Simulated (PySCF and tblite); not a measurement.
Results of a calculation; reference values are marked as such.
System: C₄H₆O₂, numbered as in [CH3:1]/[C:2]([OH:3])=[CH:4]\[CH:5]=[O:6].

Level: PBE0/pcSseg-1 + D3(BJ) on GFN2-xTB stationary points, with GFN2-xTB thermal terms. Rate constants are transition-state-theory values, counting equivalent paths, without tunnelling. Programs: tblite and PySCF.

Question: What barrier does the rotation about the C4–C5 bond (torsion C2–C4–C5–O6 from 0° to 179°, rising) meet, and how fast is it at 298 K?

Answer: The electronic barrier is 13.1 kcal/mol and ΔG‡(298 K) 12.3 kcal/mol, over a C1 saddle with an imaginary mode of 219i cm⁻¹ (GFN2-xTB). With 2 equivalent paths, k is 1.2×10⁴ s⁻¹, a mean lifetime of the start of 86 µs against this motion. The end lies 1.8 kcal/mol above the start in free energy.

Time and hardware: the calculation behind this (12 atoms in its input) took 32 s on one thread of Arm Neoverse V2, with a peak memory of 0.66 GiB. The host was shared with other jobs, which can slow a run.
